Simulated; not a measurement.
The gradient vanishes at this geometry of C2H2O.

```xyz
5

C      0.6330    -0.1337    -0.0704
O      0.0078     1.2148     0.1702
C     -0.6347    -0.1399     0.0321
H      1.6522    -0.4624    -0.1998
H     -1.6582    -0.4786     0.0679
```
Charge 0, spin multiplicity 1.

Task: A frequency calculation with PBE/def2-TZVP, restricted as run follows. What does it show?

Result: First-order saddle, 296i cm⁻¹. Harmonic wavenumbers (cm⁻¹): 296i, 498, 541, 860, 914, 1044, 1779, 3251, 3320. The lowest imaginary mode moves mainly C3, C1, O2, H5, H4. Stepping along it and relaxing lowers the energy by 16.83 kJ/mol: the O2–C3 bond of the oxirene ring opens, giving singlet formylmethylene (HC–CHO), and the point group is then C1 (minimum). Another start of this set ends 317.0 kJ/mol lower than the final point (C=C=O; C2v).
